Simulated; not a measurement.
Two isomers of C4H4O: A = `C=C1C=C1O`, B = `C#CC(=C)O`.

Program: an electronic-structure code. Geometries: PBE0-D4/def2-TZVP. ΔE: electronic, gas phase. CCSD(T)/CBS adds triple-zeta CCSD(T) − MP2 to the extrapolated MP2 energy (def2 sets, frozen cores). DFT in def2-TZVPP. B3LYP here is the variant with VWN-RPA as its local correlation; programs differ in this. Each species was taken in one conformer, which may not be the lowest.

Question: Which is lower in electronic energy at CCSD(T)/CBS, and by how much? (Best estimate.)

Answer: The calculation gave: B, by 90.7 kJ/mol.

Question: Give E(B) − E(A) in kJ/mol with HF/def2-TZVPP, PBE-D4, CCSD/def2-TZVPP, MP2/def2-TZVPP, BLYP-D4, B2PLYP, B3LYP-D4. (Estimate.)

Answer: Computed: HF/def2-TZVPP -86.7, PBE-D4 -57.5, CCSD/def2-TZVPP -89.9, MP2/def2-TZVPP -89.1, BLYP-D4 -85.9, B2PLYP -86.8, B3LYP-D4 -79.9. None reverses the order clearly.

Question: Does the order hold for the free energy at 298.15 K (harmonic terms from PBE0-D4)? (An estimate is asked.)

Answer: The calculation gave: Yes: G(B) − G(A) = -94.1 kJ/mol, for one conformer each.

Largest T1 diagnostic: 0.013.

At CCSD(T), def2-SVP lies +7.6 kJ/mol from the extrapolated value and def2-TZVPP −0.1 kJ/mol. From BLYP to BHLYP (50 % exact exchange), in def2-TZVPP and without D4, E(B) − E(A) moves by +7.4 kJ/mol.

Wall times of runs on species here (9 atoms): BLYP-D4/def2-TZVPP single point (2 runs), 1 to 2 s each; PBE-D4/def2-TZVPP single point (2 runs), 1.2 to 2.6 s each; PBE0-D4/def2-TZVP relaxation (2 runs), 12 to 21 s each; PBE0-D4/def2-TZVP vibrational analysis (2 runs), 60 s to 1.9 min each. They ran on 2 to 4 threads of Arm Neoverse V2 or Intel Xeon Platinum 8488C. The hosts were shared, and the program was a development build.
